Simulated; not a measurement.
The input, for the program:

```yaml
crystal:
  periodic: [false, false, false]
  atoms:
    - {symbol: Al, position_ang: [0.000000, -0.113080, 1.406118]}
    - {symbol: C, position_ang: [0.000000, 0.189159, -0.775794]}
    - {symbol: O, position_ang: [0.000000, -0.047504, -1.881062]}
    - {symbol: H, position_ang: [0.000000, 1.527034, 1.462841]}
basis:
  gaussian: {orbitals: cc-pVDZ}
magnetization: {spin_polarized: true, initial_magnetization: 0}
hamiltonian: {pseudopotentials: {relativity: none}}
correlation: {method: bccd_t, electrons: outside_noble_gas}
scf: {lower_state_search: off}
```

```sh
$ dft run in.yaml --threads 1 --pin off --events-out ev --progress --plain --max-ram 2393MiB
```

The program prints:

```
these checks for a lower state are left out or cut short: stability, starts, cluster_reference, orbital_swaps, neighbouring_geometries, increment
488 factors; integrals over basis functions are off by at most 9.2e-4 eV
mean field evaluation 1: about -9663.7434 eV, gradient 1.7e1 eV
mean field evaluation 2: about -9663.7482 eV, gradient 1.7e1 eV
mean field evaluation 4: about -9665.1951 eV, gradient 1.7e0 eV
mean field evaluation 8: about -9665.2269 eV, gradient 5.5e-4 eV
mean field -9665.22689145 eV, -355.1905369346 hartree, gradient 1.7e-6 eV, S^2 0.000000; 0 other end points of the search recorded, 0 dependent functions left out
7 core orbitals not correlated: weight in the atoms' cores, before any rotation towards them, 1.000 or more for the frozen orbitals, at most 0.000 for the correlated occupied ones
reference -9665.22689145 eV, -355.1905369346 hartree; 7, 7 occupied and 37, 37 virtual orbitals, 488 factors
second order -9.60050409 eV of doubles, -0.00000000 eV of singles
cycle   1  -9.65937072 eV  change   -5.9e-2 eV  update   1.2e-1
cycle   2  -10.07392136 eV  change   -4.1e-1 eV  update   5.1e-2
cycle   3  -10.21794987 eV  change   -1.4e-1 eV  update   2.7e-2
cycle   4  -10.21501892 eV  change    2.9e-3 eV  update   8.4e-3
cycle   5  -10.21231733 eV  change    2.7e-3 eV  update   3.2e-3
cycle   6  -10.21294837 eV  change   -6.3e-4 eV  update   1.4e-3
cycle   7  -10.21258431 eV  change    3.6e-4 eV  update   5.5e-4
cycle   8  -10.21237884 eV  change    2.1e-4 eV  update   2.7e-4
cycle   9  -10.21241777 eV  change   -3.9e-5 eV  update   9.6e-5
cycle  10  -10.21239264 eV  change    2.5e-5 eV  update   4.2e-5
cycle  11  -10.21239190 eV  change    7.4e-7 eV  update   1.8e-5
cycle  12  -10.21239402 eV  change   -2.1e-6 eV  update   6.1e-6
perturbative correction -0.43349366 eV, -0.0159305982 hartree
Total energy: -9675.87277913 eV, -355.5817660908 hartree
Checks for a lower state left out: stability, starts, cluster_reference, orbital_swaps, neighbouring_geometries, increment
```

Ran on 1 thread of Intel Xeon 6975P-C, shared host: 1.3 s wall, 0.18 GiB peak host memory.
